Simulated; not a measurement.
1T (CdI2-type) TaS₂ (undistorted form, which takes a superstructure on cooling) was calculated with r²SCAN+rVV10 (plane waves, PAW).

Rigid layers of the crystal as relaxed at this level are moved apart or together:

```csv
run,k mesh,layer repeat (Å),energy against free layers (meV/Å²),gap on the mesh (eV)
1,12×12×6,5.6,-19.17,0.000
2,12×12×6,5.75,-22.41,0.000
3,12×12×6,5.9,-23.59,0.000
4,12×12×6,6.1,-23.17,0.000
5,12×12×6,6.4,-20.38,0.000
6,12×12×6,6.9,-14.59,0.000
7,12×12×4,7.9,-6.90,0.000
8,12×12×4,9.9,-2.14,0.000
```

The lowest energy of these points lies at a layer repeat of 5.90 Å.

Spin–orbit coupling is not included.
